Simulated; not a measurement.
Results of B3LYP (VWN-RPA form) (PAW) for rock-salt SrTe.

Numerical settings: plane-wave cutoff 460 eV, 8×8×8 k mesh, Fermi–Dirac smearing 0.01 eV, scalar-relativistic PAW data made under PBE.

The cell has the measured lattice: a = b = c = 6.640 Å, α = β = γ = 90.00°.

Problem. Estimate the band gap, smallest direct gap on the k points sampled and direct gap at Γ that the calculation returns.

Solution. 
- band gap: 2.95 eV (on the SCF k mesh)
- smallest direct gap on the k points sampled: 3.75 eV
- direct gap at Γ: 4.24 eV

Note: cell and atoms aren't relaxed at this level (pressure 2.4 GPa).

Spin–orbit coupling is not included; with these elements it can move the gap by several tenths of an eV or more.

Computing time: around 120 core-seconds (rough).

The program is a code for electronic structure.
